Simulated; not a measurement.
`c1ccoc1` and `Cc1ccco1` differ in one atom or group.

PBE0-D4/def2-TZVP geometries, multiplicity 1.

```csv
property,`c1ccoc1`
size of the dipole moment (ωB97M-V/def2-TZVPP) / D,0.57
LUMO energy (B3LYP/def2-TZVPP) / eV,0.04
LUMO energy (PBE/def2-TZVPP) / eV,-0.68
zero-point energy (PBE0-D4/def2-TZVP) / kJ/mol,184.9
"ideal-gas entropy at 298 K and 1 bar (rigid rotor, harmonic PBE0-D4/def2-TZVP) / J/(mol·K)",266
size of the dipole moment (PBE/def2-TZVPP) / D,0.50
```

Problem. Give the same properties after the change, and the shifts. (An estimate is asked.)

Solution. The program gave:
```tsv
property	`Cc1ccco1`	shift
size of the dipole moment (ωB97M-V/def2-TZVPP) / D	0.58	0.01
LUMO energy (B3LYP/def2-TZVPP) / eV	0.20	0.16
LUMO energy (PBE/def2-TZVPP) / eV	-0.51	0.17
zero-point energy (PBE0-D4/def2-TZVP) / kJ/mol	257.5	72.6
ideal-gas entropy at 298 K and 1 bar (rigid rotor, harmonic PBE0-D4/def2-TZVP) / J/(mol·K)	306	40
size of the dipole moment (PBE/def2-TZVPP) / D	0.56	0.06
```

With PBE0 the HOMO rises by 0.37 eV and the LUMO rises by 0.16 eV, so the gap narrows by about 0.21 eV. PBE moves the HOMO by 0.36 eV and ωB97M-V by 0.39 eV. The zero-point energy changes by 72.6 kJ/mol with +9 modes. Dipoles are sizes alone; their direction can turn.

B3LYP here is the variant with VWN-RPA as its local correlation; programs differ in this.

Positive LUMOs are unbound, so they and the gaps depend on the basis.

Wall-clock times of runs on species here (9 to 12 atoms): PBE0-D4/def2-TZVPP single point (2 runs), 4 to 6 s each on 2 threads; PBE0-D4/def2-TZVP vibrational analysis (2 runs), 82 s to 4.6 min each on 2 threads, plus one NVIDIA H100 GPU for one of the runs. The processor was AMD EPYC 7R13 (where recorded). Some hosts and some GPUs were shared with other jobs. The program was a development build.
